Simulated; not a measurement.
Stretching the Cl1–H2 bond in HCl (multiplicity 1 held). Energies count from the point at 1.282 Å.


Restricted levels (R-, RO-) in cc, def2 and unpolarised 6-31G sets keep to the state of the molecule at rest. U- levels take the lowest unrestricted solution at each point, which mixes spins at long bonds. Full CI gives the lowest state of the spin. Levels need not reach the same state.

Correlated levels freeze the cores.

The values were computed with an electronic-structure code. Each number belongs to the level named beside it.

Q: Give the energy at R = 5.128 Å at the level R-MP2/6-31G.

A: 66.9 kcal/mol

Doubts at one or more of the structures used: a restricted determinant that unrestricted orbitals would lower (R-MP2/6-31G).
